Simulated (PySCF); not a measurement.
CHCl₃, SMILES ClC(Cl)Cl. Atoms are numbered in the order given.

```xyz
5

Cl    -1.4680    -0.8475    -0.0842
C      0.0000     0.0000     0.4576
Cl     1.4680    -0.8475    -0.0842
Cl     0.0000     1.6951    -0.0842
H      0.0000     0.0000     1.5507
```

Coordinates come from a TPSSh-D3(BJ)/def2-SVP optimisation.

These are M06-2X/def2-TZVPD (PySCF) values and carry that method's errors.

Mulliken values depend strongly on the basis, most of all with diffuse functions as here. ESP charges are fitted to the potential on shells at 1.4 to 2.0 van der Waals radii. Atomic charges (e):

```
atom  Mulliken  ESP fit  meta-Löwdin    IAO
----  --------  -------  -----------  -----
Cl1      -0.16     0.05        -0.04  -0.03
C2        0.15    -0.46        -0.03  -0.11
Cl3      -0.16     0.05        -0.04  -0.03
Cl4      -0.16     0.05        -0.04  -0.03
H5        0.32     0.32         0.17   0.20
```
